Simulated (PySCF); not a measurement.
Gas-phase reaction: BH2F + 4 BF2 + 2 F2O → 2 BF2OH + 3 BF3

Method: PySCF energies plus ideal-gas RRHO corrections (1 bar). † marks an energy on the PBE0/def2-TZVP geometry and frequencies; other levels use their own. MP2 and CCSD(T) freeze the core. 6-31G* has spherical d functions here. Open shells (unrestricted): BF2 (multiplicity 2); the rest are closed-shell singlets. B3LYP is the form with VWN-RPA correlation. BH2F, BF2OH: computed as isolated molecules; such fragments, hydroxides, amides, oligomers or adducts are transient or little studied in the gas. MP2 isn't extrapolated to the basis-set limit; its ΔH°(298 K) is -3474.8 kJ in def2-SVP and -3421.3 kJ in def2-TZVPP. CCSD(T) isn't extrapolated to the basis-set limit; its ΔH°(298 K) is -3375.2 kJ in def2-SVP and -3328.1 kJ in def2-TZVPP. The harmonic model lacks anharmonicity and excited electronic states, which grow with temperature; levels with a mode under 35 cm⁻¹ are left out. Internal rotation in BF2OH is treated as a harmonic vibration of one conformer, which makes the entropy rough.

| level | ΔE electronic, kJ | ΔH°(298 K), kJ | ΔS°(298 K), J/K | ΔG°(600 K), kJ |
|---|---|---|---|---|
| B3LYP/6-31G* | -3269 | -3218 | -394 | -2981 |
| BLYP/def2-TZVP† | -3125 | -3074 | -392 | -2838 |
| CCSD(T)/def2-SVP† | -3426 | -3375 | -392 | -3140 |
| CCSD(T)/def2-TZVPP† | -3379 | -3328 | -392 | -3093 |
| HF/6-31G* | -3383 | -3331 | -394 | -3094 |
| MP2/def2-SVP† | -3526 | -3475 | -392 | -3239 |
| PBE/def2-SVP | -3222 | -3170 | -394 | -2934 |
| LDA/def2-TZVP† | -3369 | -3318 | -392 | -3082 |
| ωB97M-V/def2-TZVP† | -3373 | -3322 | -392 | -3086 |
ΔH° is lowest at MP2/def2-SVP† and highest at BLYP/def2-TZVP†. No reference value is set beside these.
